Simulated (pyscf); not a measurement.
# Substitution at O: HO–SiH₃ + F–CH•–F -> F–CH(F)–O–SiH₃ + H•

Gas phase, doublet surface, charge 0. Bonds broken: O2–H6. Bonds formed: O2–C8. Single points on ωB97X-D3(BJ)/def2-SVP structures (PySCF, gas phase).

Transition state (Å):

```xyz
10

Si    -1.6563    -0.4385     0.6776
O     -0.5132     0.8106     0.3130
H     -1.4894    -1.3958    -0.4519
H     -3.0543     0.0664     0.6745
H     -1.3344    -1.1192     1.9581
H     -0.8455     1.4688     1.2857
F      1.2937    -0.5819    -0.6132
C      0.5744     0.4782    -0.9650
F      1.3290     1.5613    -0.9892
H      0.0312     0.3196    -1.9092
```

One imaginary mode, 1757i cm⁻¹; descent along it reached the two sides named.

```tsv
bond	change	reactant side (Å)	saddle	product side
O2–H6	breaks	0.963	1.221	3.7
O2–C8	forms	3.1	1.711	1.347
```

Electronic energies relative to the separated reactants (kcal/mol):

```tsv
level	barrier	reaction energy	reverse barrier
ωB97X-D3(BJ)/def2-TZVP	49.2	+8.0	41.1
PBE/def2-TZVP	36.7	+10.1	26.5
r²SCAN/def2-TZVP	40.3	+11.1	29.3
B3LYP-D3(BJ)/def2-TZVP	44.1	+12.2	31.9
PBE0-D3(BJ)/def2-TZVP	43.4	+8.5	34.9
M06-2X/def2-TZVP	46.5	+6.7	39.8
ωB97M-D3(BJ)/def2-TZVP	47.1	+8.7	38.4
HF/def2-TZVP	73.4	+9.7	63.7
```

With ωB97M-D3(BJ)/def2-TZVP energies and thermal terms (ideal gas, 1 atm, RRHO with modes under 100 cm⁻¹ raised to 100, one conformer, R ln 2 for chiral ones without a mode under 150 cm⁻¹), in kcal/mol:

```json
[
 {"T (K)": "298", "ΔH‡": "43.9", "ΔG‡": "55.9", "ΔH": "+6.3", "ΔG": "+11.3"},
 {"T (K)": "600", "ΔH‡": "44.6", "ΔG‡": "67.9", "ΔH": "+7.3", "ΔG": "+16.1"},
 {"T (K)": "900", "ΔH‡": "45.6", "ΔG‡": "79.3", "ΔH": "+8.4", "ΔG": "+20.3"},
 {"T (K)": "1200", "ΔH‡": "46.6", "ΔG‡": "90.4", "ΔH": "+9.6", "ΔG": "+24.1"}
]
```

The same reactants have a lower exit, to •O–SiH₃ + F–CH₂–F (barrier +18.2 kcal/mol at ωB97M-D3(BJ), against +47.1 kcal/mol here). One saddle was located; it need not be the lowest between these sides. The angle at the attacked O is 151°.
